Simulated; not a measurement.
## Abstraction of F: SiH2(SiH3)F + C2H3F2 → SiH3(SiH2) + C2H3F3

Gas-phase species: SiH2(SiH3)F, singlet; C2H3F2 `[CH2]C(F)F`, doublet; SiH3(SiH2), doublet; C2H3F3 (1,1,2-trifluoroethane) `FCC(F)F`, singlet. A radical takes F: the energy is the difference in strength between the Si–F bond broken and the C–F bond made.

Shapes, held fixed at every level: PBE0-D4/def2-TZVP. Flexible molecules stand in one conformer, not always the lowest. Programs: an electronic-structure code. The zero-point and thermal change to 298 K, harmonic and unscaled (PBE0-D4/def2-TZVP), is +7.4 kJ/mol.

```tsv
level	kind	ΔH(298 K) (kJ/mol)	less CCSD(T)/CBS estimate
MP2/def2-SVP	perturbation theory	+115.8	-32.4
SPW92/def2-TZVPP	LDA	+108.4	-39.8
PBE-D4/def2-TZVPP	GGA	+123.2	-25.0
BHLYP-D4/def2-TZVPP	global hybrid	+154.8	+6.6
PBE0-D4/def2-TZVPP	global hybrid	+131.1	-17.1
wB97M-V/def2-TZVPP	range-separated hybrid	+143.3	-4.9
CCSD/def2-SVP	coupled cluster or CI	+114.8	-33.4
CCSD(T)/CBS estimate	coupled cluster or CI	+148.2	0.0
```

The highest level, CCSD(T)/CBS estimate, gives ΔH(298 K) = +148.2 kJ/mol; the levels span +108.4 to +154.8. The column of differences is taken from that level and isn't an error. No measured value is set beside it here. Open shells run unrestricted. The CBS estimate extrapolates MP2 from def2-TZVPP and def2-QZVPP and adds CCSD(T) − MP2 in the triple-zeta set, cores frozen.

Timing: 36 timed runs behind this (inputs of 7 to 8 atoms) needed 0.7 to 85 s of wall time each (median 4.5 s), on 2 threads of AMD EPYC 7R13 (where recorded), plus one NVIDIA H100 GPU for one of the runs. Some hosts and some GPUs were shared, so the times are rough. The program was a development build.
